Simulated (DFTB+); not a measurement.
# DFTB2-D4 run of C3H3NO (SMILES N#CC1CO1)

Aim: the energy change on altering one bond length of C3H3NO at DFTB2-D4, from 2 runs. 

The results are computed with DFTB+ 25.1.

10 further runs of the same task are left out: 10 set aside as unsound or not needed.

## (1) The structure to begin with

The species is C3H3NO (8 atoms), meant as a singlet with charge 0. As SMILES, `N#CC1CO1`. The shape is that of a GFN2-xTB optimisation.

Bond lengths: N1–C2 1.143 Å, C2–C3 1.434 Å, C3–C4 1.474 Å, C3–O5 1.399 Å, C4–O5 1.391 Å, C3–H6 1.089 Å, C4–H7 1.085 Å, C4–H8 1.084 Å. Some angles: N1–C2–C3 179.0°, C2–C3–C4 119.9°, C2–C3–O5 118.3°, C4–C3–O5 57.8°, C3–C4–O5 58.4°, C3–O5–C4 63.8°, C2–C3–H6 114.1°, C4–C3–H6 119.3°, O5–C3–H6 115.9°, C3–C4–H7 119.1°.

## (2) Energy and gradient at DFTB2-D4

File dftb_in.hsd:

```
Geometry = GenFormat {
  8 C
  N C O H
     1  1      1.336190     -0.766770      2.094010
     2  2      0.791180     -0.206340      1.260820
     3  2      0.086430      0.496420      0.228440
     4  2     -0.559490     -0.254180     -0.862930
     5  3      0.610620      0.468590     -1.068630
     6  4     -0.341710      1.445360      0.548800
     7  4     -0.463250     -1.334370     -0.889500
     8  4     -1.459960      0.151300     -1.311010
}

Hamiltonian = DFTB {
  SCC = Yes
  SlaterKosterFiles = Type2FileNames {
    Prefix = "slakos/"
    Separator = ""
    Suffix = ".spl"
    LowerCaseTypeName = Yes
  }
  MaxAngularMomentum = {
    N = "p"
    C = "p"
    O = "p"
    H = "s"
  }
  SCCTolerance = 1e-08
  MaxSCCIterations = 300
  Filling = Fermi {
    Temperature [K] = 300
  }
  SpinPolarisation = Colinear {
    UnpairedElectrons = 0
  }
  SpinConstants = {
    ShellResolvedSpin = No
    N = -0.026
    C = -0.023
    O = -0.028
    H = -0.072
  }
  Dispersion = DftD4 {
    s6 = 1.0
    s8 = 1.2916225
    s9 = 0.0
    a1 = 0.5965326
    a2 = 4.8778602
  }
}

Analysis = {
  PrintForces = Yes
}

Options = {
  WriteResultsTag = Yes
}

InputVersion = 25.1
```

Command:

```
$ dftb+ > dftb.out
```

Output:

```text
|  DFTB+ development version (commit: a23bfb2)

Reading input file 'dftb_in.hsd'
Parser version: 14

--------------------------------------------------------------------------------
Reading SK-files:
./slakos/nn.spl
./slakos/nc.spl
./slakos/no.spl
./slakos/nh.spl
./slakos/cc.spl
./slakos/co.spl
./slakos/ch.spl
./slakos/oo.spl
./slakos/oh.spl
./slakos/hh.spl
Done.

Processed input in HSD format written to 'dftb_pin.hsd'

Starting initialization...
--------------------------------------------------------------------------------
OpenMP threads:              1
Chosen random seed:          446704308
Current stacksize:           unlimited
Mode:                        Static calculation
Self consistent charges:     Yes
SCC-tolerance:                 0.100000E-07
Max. scc iterations:                    300
Shell resolved Hubbard:      No
Spin polarisation:           Yes
Nr. of up electrons:            13.000000
Nr. of down electrons:          13.000000
Periodic boundaries:         No
Electronic solver:           Relatively robust
Mixer:                       Broyden mixer
Mixing parameter:                  0.200000
Nr. of chrg. vec. in memory:            300
Max. SCC-cycles:                        300
Electronic temperature:              0.950045E-03 H      0.258520E-01 eV
Initial charges:             Set automatically (system chrg:   0.000E+00)
Included shells:             N:  s, p
                             C:  s, p
                             O:  s, p
                             H:  s
Using DFT-D4 dispersion corrections
Spin coupling constants:     N   1(s)-1(s):  -0.260000E-01
                             N   1(s)-2(p):  -0.260000E-01
                             N   2(p)-1(s):  -0.260000E-01
                             N   2(p)-2(p):  -0.260000E-01
                             C   1(s)-1(s):  -0.230000E-01
                             C   1(s)-2(p):  -0.230000E-01
                             C   2(p)-1(s):  -0.230000E-01
                             C   2(p)-2(p):  -0.230000E-01
                             O   1(s)-1(s):  -0.280000E-01
                             O   1(s)-2(p):  -0.280000E-01
                             O   2(p)-1(s):  -0.280000E-01
                             O   2(p)-2(p):  -0.280000E-01
                             H   1(s)-1(s):  -0.720000E-01
Extra options:
                             Mulliken analysis
                             Force calculation
Force type                   original

--------------------------------------------------------------------------------

***  Geometry step: 0

 iSCC Total electronic   Diff electronic      SCC error
    1   -0.12372322E+02    0.00000000E+00    0.45026888E+00
    2   -0.12344078E+02   -0.12372322E+02    0.39554576E+00
    3   -0.12394813E+02    0.28244655E-01    0.19293654E+00
    4   -0.12413257E+02   -0.50735687E-01    0.26933917E-01
    5   -0.12413543E+02   -0.18443733E-01    0.15736443E-02
    6   -0.12413545E+02   -0.28612109E-03    0.94554031E-03
    7   -0.12413546E+02   -0.16246192E-05    0.26441621E-03
    8   -0.12413546E+02   -0.88118527E-06    0.19858930E-04
    9   -0.12413546E+02   -0.19474585E-07    0.15186113E-04
   10   -0.12413546E+02   -0.68357764E-10    0.31716606E-05
   11   -0.12413546E+02   -0.75763396E-10    0.34302936E-06
   12   -0.12413546E+02   -0.23625546E-11    0.23804086E-06
   13   -0.12413546E+02   -0.55067062E-13    0.53831565E-08

Total Energy:                      -11.8972490455 H         -323.7406 eV
Extrapolated to 0K:                -11.8972490455 H         -323.7406 eV
Total Mermin free energy:          -11.8972490455 H         -323.7406 eV
Force related energy:              -11.8972490455 H         -323.7406 eV

--------------------------------------------------------------------------------
--------------------------------------------------------------------------------
SCC                                    +       0.01 ( 80.2%)       0.01 ( 82.4%)
--------------------------------------------------------------------------------
Missing                                +       0.00 ( 19.8%)       0.00 ( 17.6%)
Total                                  =       0.01 (100.0%)       0.02 (100.0%)
--------------------------------------------------------------------------------
```

detailed.out:

```text
Fermi distribution function

Calculation with static geometry

********************************************************************************
 iSCC Total electronic   Diff electronic      SCC error
   13   -0.12413546E+02   -0.55067062E-13    0.53831565E-08
********************************************************************************

 Total charge:    -0.00000000

 Atomic gross charges (e)
 Atom           Charge
    1      -0.21159504
    2       0.08671133
    3       0.16620962
    4       0.03970413
    5      -0.27551057
    6       0.06303602
    7       0.06992416
    8       0.06152035

Nr. of electrons (up):     13.00000000
Atom populations (up)
 Atom       Population
    1       2.60579752
    2       1.95664434
    3       1.91689519
    4       1.98014794
    5       3.13775528
    6       0.46848199
    7       0.46503792
    8       0.46923982

l-shell populations (up)
 Atom Sh.   l       Population
    1   1   0       0.81150946
    1   2   1       1.79428806
    2   1   0       0.58771250
    2   2   1       1.36893184
    3   1   0       0.56354376
    3   2   1       1.35335143
    4   1   0       0.59664993
    4   2   1       1.38349800
    5   1   0       0.88050304
    5   2   1       2.25725224
    6   1   0       0.46848199
    7   1   0       0.46503792
    8   1   0       0.46923982

Orbital populations (up)
 Atom Sh.   l   m       Population  Label
    1   1   0   0       0.81150946  s
    1   2   1  -1       0.58499972  p_y
    1   2   1   0       0.62594845  p_z
    1   2   1   1       0.58333989  p_x
    2   1   0   0       0.58771250  s
    2   2   1  -1       0.45760841  p_y
    2   2   1   0       0.45323378  p_z
    2   2   1   1       0.45808966  p_x
    3   1   0   0       0.56354376  s
    3   2   1  -1       0.47861812  p_y
    3   2   1   0       0.36869241  p_z
    3   2   1   1       0.50604090  p_x
    4   1   0   0       0.59664993  s
    4   2   1  -1       0.44873843  p_y
    4   2   1   0       0.51155650  p_z
    4   2   1   1       0.42320307  p_x
    5   1   0   0       0.88050304  s
    5   2   1  -1       0.85464837  p_y
    5   2   1   0       0.65361502  p_z
    5   2   1   1       0.74898885  p_x
    6   1   0   0       0.46848199  s
    7   1   0   0       0.46503792  s
    8   1   0   0       0.46923982  s

Nr. of electrons (down):     13.00000000
Atom populations (down)
 Atom       Population
    1       2.60579752
    2       1.95664434
    3       1.91689519
    4       1.98014794
    5       3.13775528
    6       0.46848199
    7       0.46503792
    8       0.46923982

l-shell populations (down)
 Atom Sh.   l       Population
    1   1   0       0.81150946
    1   2   1       1.79428806
    2   1   0       0.58771250
    2   2   1       1.36893184
    3   1   0       0.56354376
    3   2   1       1.35335143
    4   1   0       0.59664993
    4   2   1       1.38349800
    5   1   0       0.88050304
    5   2   1       2.25725224
    6   1   0       0.46848199
    7   1   0       0.46503792
    8   1   0       0.46923982

Orbital populations (down)
 Atom Sh.   l   m       Population  Label
    1   1   0   0       0.81150946  s
    1   2   1  -1       0.58499972  p_y
    1   2   1   0       0.62594845  p_z
    1   2   1   1       0.58333989  p_x
    2   1   0   0       0.58771250  s
    2   2   1  -1       0.45760841  p_y
    2   2   1   0       0.45323378  p_z
    2   2   1   1       0.45808966  p_x
    3   1   0   0       0.56354376  s
    3   2   1  -1       0.47861812  p_y
    3   2   1   0       0.36869241  p_z
    3   2   1   1       0.50604090  p_x
    4   1   0   0       0.59664993  s
    4   2   1  -1       0.44873843  p_y
    4   2   1   0       0.51155650  p_z
    4   2   1   1       0.42320307  p_x
    5   1   0   0       0.88050304  s
    5   2   1  -1       0.85464837  p_y
    5   2   1   0       0.65361502  p_z
    5   2   1   1       0.74898885  p_x
    6   1   0   0       0.46848199  s
    7   1   0   0       0.46503792  s
    8   1   0   0       0.46923982  s

Spin  up
Fermi level:                        -0.1257656569 H           -3.4223 eV
Band energy:                        -6.0710653091 H         -165.2021 eV
TS:                                  0.0000000000 H            0.0000 eV
Band free energy (E-TS):            -6.0710653091 H         -165.2021 eV
Extrapolated E(0K):                 -6.0710653091 H         -165.2021 eV
Input / Output electrons (up):     13.0000000000     13.0000000000

Spin  down
Fermi level:                        -0.1257656569 H           -3.4223 eV
Band energy:                        -6.0710653091 H         -165.2021 eV
TS:                                  0.0000000000 H            0.0000 eV
Band free energy (E-TS):            -6.0710653091 H         -165.2021 eV
Extrapolated E(0K):                 -6.0710653091 H         -165.2021 eV
Input / Output electrons (down):     13.0000000000     13.0000000000

Energy H0:                         -12.4320949456 H         -338.2945 eV
Energy SCC:                          0.0185493065 H            0.5048 eV
Energy SPIN:                         0.0000000000 H            0.0000 eV
Total Electronic energy:           -12.4135456391 H         -337.7898 eV
Repulsive energy:                    0.5184114953 H           14.1067 eV
Dispersion energy:                  -0.0021149017 H           -0.0575 eV
Total energy:                      -11.8972490455 H         -323.7406 eV
Extrapolated to 0:                 -11.8972490455 H         -323.7406 eV
Total Mermin free energy:          -11.8972490455 H         -323.7406 eV
Force related energy:              -11.8972490455 H         -323.7406 eV

Non-constrained calculation

SCC converged

Total Forces
    1      0.003597860733     -0.003949479792      0.006929363840
    2      0.009655704918     -0.007988581121      0.007656783480
    3     -0.017654826055      0.003643425729      0.018366021316
    4     -0.020196309134     -0.011982147180      0.007230235735
    5      0.042455508483      0.016024319773     -0.036117335043
    6     -0.006172471362      0.013294816408      0.003666403992
    7      0.000301812207     -0.013534354196     -0.001049960188
    8     -0.011987279789      0.004492000379     -0.006681513132

Maximal derivative component:        0.424555E-01 au

Dipole moment:   -1.00903318    0.17911215   -0.27190516 au
Dipole moment:   -2.56470672    0.45525772   -0.69111404 Debye
```

Run time: 0.12 s. Hardware: 1 thread of Intel Xeon 6975P-C (Granite Rapids), shared host.

(Part 1 of 2 ends here.)
